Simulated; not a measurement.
Worked energetics: Si(100)-2x1:Br

Si(100)-2x1:Br, 5 layers, surface cell 7.7 x 15.3 Å, 2x1x1 k points. These are PBE-D3(BJ) (plane waves to 420 eV, PAW) values and carry that method's errors. The slab states were run without spin polarisation. No spin-orbit coupling. Static barriers from climbing-image NEB or a saddle search; ends from one prepared geometry each; cell and mesh not converged. A partial Hessian shows a single imaginary mode at the top, within the atoms moved.

Step: SiH4 swaps its H for the surface Br.

Total energies of the cell in eV (only differences have meaning):

```tsv
state	energy (eV)
slab before SiH4 arrives	-47967.224
free SiH4 in a box	-699.293
start	-48666.691
top of the barrier	-48664.923
end	-48666.764
```

Work out the barrier, the reaction energy, the back barrier, the adsorption energy, whether reaction or desorption wins, the rate at 523 K and the temperature at which it reaches one per second, for an assumed prefactor of 1e13 per second.

Barrier = -48664.923 - (-48666.691) = 1.77 eV. Reaction energy = -48666.764 - (-48666.691) = -0.07 eV. Back barrier = barrier - reaction energy = 1.84 eV.
Adsorption energy = -48666.691 - (-47967.224) - (-699.293) = -0.17 eV. Against the free SiH4 and the slab the top lies at adsorption energy + barrier = about +1.6 eV, above the separated reactants, so on energy alone an adsorbed molecule leaves more readily than it reacts.
With equal prefactors, reaction over desorption at 523 K = exp((0.17 - 1.77) / 0.0451) = about 10^-15.4; desorption usually has the larger prefactor, which lowers this ratio.
With an assumed prefactor of 1e13 per second, the rate at 523 K (kT = 0.0451 eV) is 1e13 x exp(-1.77 / 0.0451) = about 10^-4 per second, and it reaches one per second at T = 1.77 / (8.617e-5 x ln 1e13) = about 690 K. This rate is for a molecule that stays adsorbed; most leave first. A hydrogen atom moves in this step, so zero-point energy and tunnelling, left out here, usually make it faster, above all at low temperature.
